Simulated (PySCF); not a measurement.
## Static response to an electric field

Species: C₃H₇NS.
Numbering: `[CH3:1][NH:2][C:3]([CH3:4])=[S:5]` (hydrogens: H6, H7, H8 on C1; H9 on N2; H10, H11, H12 on C4)

Geometry (PBE0-D3(BJ)/def2-SVP, Å), atoms numbered from 1 in this order:
```xyz
12
C3H7NS angstrom
C      1.8464   -0.1624   -0.0932
N      0.4386    0.1285   -0.0624
C     -0.4883   -0.5555    0.6344
C     -1.8825   -0.0067    0.4823
S     -0.1648   -1.8676    1.5863
H      2.4360    0.6812    0.3007
H      2.0149   -1.0451    0.5393
H      2.1838   -0.3820   -1.1188
H      0.1134    0.9156   -0.6113
H     -2.5979   -0.6570    0.9954
H     -2.1602    0.0689   -0.5823
H     -1.9439    1.0040    0.9193
```

Level: CAM-B3LYP/def2-SVPD (PySCF), static field, nuclei fixed, core orbitals frozen in the response. The polarisability tensor in these axes (au):

```
x    74.46   1.26  -5.23
y     1.26  72.60 -15.91
z    -5.23 -15.91  65.37
```

Task: What are the eigenvalues, a third of the trace, and Δα (Δα² = ½Σ(αi − αj)² over the three pairs)?

Result: Principal values 52.17, 73.46 and 86.80 au; mean 70.81 au = 10.49 Å³ = 11.68 × 10⁻⁴⁰ C²·m²/J; Δα = 30.25 au (43 % of the mean).

Task: What is the dipole moment, and where does it point?

Result: (0.28, 3.71, -2.88) D, 4.71 D in size, pointing from the negative to the positive side. Measured along this direction, the outermost atoms are S5 at the negative end and H9 at the positive end.

Task: In TDDFT the mean static polarisability is Σ f/ω² over all singlet excitations (ω in hartree). How much of it do the 10 lowest give? Their energies (eV) and oscillator strengths: 3.50, 0.0001; 5.20, 0.2266; 5.76, 0.0650; 6.03, 0.0103; 6.43, 0.0099; 6.74, 0.0162; 6.88, 0.0120; 7.06, 0.0401; 7.09, 0.0089; 7.13, 0.0092.

Result: They add up to 9.35 au, 13.2 % of the 70.81 au; the largest single term is 6.19 au, from the state at 5.20 eV. Terms in order: 0.00, 6.19, 1.45, 0.21, 0.18, 0.26, 0.19, 0.60, 0.13, 0.13 au. Higher excitations give the rest. The strengths listed sum to 0.398.

Task: Along which axes do the principal values lie, and how far do the nuclei extend along each?

Result: Largest value along (0.33, 0.72, -0.61), where the nuclei span 3.51 Å; middle along (0.93, -0.35, 0.09), 4.39 Å; least along (0.15, 0.60, 0.78), 1.81 Å. The strongest response doesn't lie along the longest of the three spans.

Task: In a dilute gas of rigid molecules at 400 K, how does the orientational term μ²/3kT compare with the electronic polarisability?

Result: In Gaussian units μ²/3kT = 133.69 Å³ against 10.49 Å³, a ratio of 12.74; the Debye molar polarisation (4π/3)N_A(α + μ²/3kT) is 363.7 cm³/mol, leaving out the vibrational part.

Task: Refractivity n − 1 of an ideal gas of it at 298.15 K and 1 atm, from the electronic α?

Result: N = p/kT = 2.4615 × 10¹⁹ cm⁻³, so n − 1 = 2π × N × 10.49 × 10⁻²⁴ cm³ = 1623 × 10⁻⁶ at long wavelengths, for an ideal gas.

Geometry: PBE0-D3(BJ)/def2-SVP, one conformer, isolated molecule.

The run behind these numbers computed excited states and ΔSCF ions as well. Hardware: one thread, x86-64 server, shared host. Cost: 63 s.
